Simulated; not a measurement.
Input (CCSD(T)/def2-TZVPPD):
A basis named .json is the Basis Set Exchange file of that set.

Input:
```yaml
crystal:
  periodic: [false, false, false]
  atoms:
    - {symbol: Sr, position_ang: [0.00000000, 0.00000000, 0.00000000]}
basis:
  gaussian:
    orbitals: def2-TZVPPD.json
total_charge: 1
magnetization: {spin_polarized: true, initial_magnetization: 1}
correlation: {method: ccsd_t, electrons: outside_noble_gas}
scf: {lower_state_search: full}
```

End of the output:

```
integrals: 0.01 GiB planned
253 factors; integrals over basis functions are off by at most 9.9e-5 eV
mean field: 0.05 GiB planned
mean field evaluation 1: about -821.0164 eV, gradient 8.5e-1 eV
mean field evaluation 2: about -821.0165 eV, gradient 8.4e-1 eV
mean field evaluation 4: about -821.0428 eV, gradient 3.5e-2 eV
mean field evaluation 8: about -821.0428 eV, gradient 1.1e-6 eV
mean field evaluation 16: about -791.4881 eV, gradient 1.8e1 eV
mean field evaluation 32: about -819.0619 eV, gradient 2.5e-1 eV
mean field evaluation 64: about -819.0970 eV, gradient 8.8e-5 eV
mean field evaluation 96: about -819.0968 eV, gradient 1.1e-3 eV
mean field -821.04282165 eV, -30.1727671727 hartree, gradient 1.8e-6 eV, S^2 0.750366; 5 other end points of the search recorded, 0 dependent functions left out
determinant -821.04282165 eV, -30.1727671727 hartree, with singles and doubles -821.04282165 eV, -30.1727671727 hartree
determinant -819.09699564 eV, -30.1012593858 hartree, with singles and doubles -819.09699564 eV, -30.1012593858 hartree
4 core orbitals not correlated
reference -821.04282165 eV, -30.1727671727 hartree; 1, 0 occupied and 35, 36 virtual orbitals, 253 factors
second order 0.00000000 eV of doubles, -0.00000000 eV of singles
coupled cluster: 0.06 GiB planned
cycle   1  -0.00000000 eV  change  -5.0e-15 eV  update   1.1e-8
perturbative correction 0.00000000 eV, 0.0000000000 hartree
Total energy: -821.04282165 eV, -30.1727671727 hartree
```
